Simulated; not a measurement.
## How the bulk modulus B0 of B20 (FeSi-type) RuSi moves with the method

No measured value is used here.

```tsv
level (code)	value (GPa)	cell (Å³/atom)
LDA	237	12.68
PBE	207	13.28
PBE-D4	228	12.91
r²SCAN	…	13.02
r²SCAN-D4	229	12.91
```

**Question.** What belongs in the gaps?

**Answer.** 
- r²SCAN, value (GPa): 222

Each level is taken at its own relaxed cell. Cutoffs differ between the levels. The program's density-functional and Hartree–Fock values are scalar-relativistic unless marked +SOC, with PAW data made under PBE.
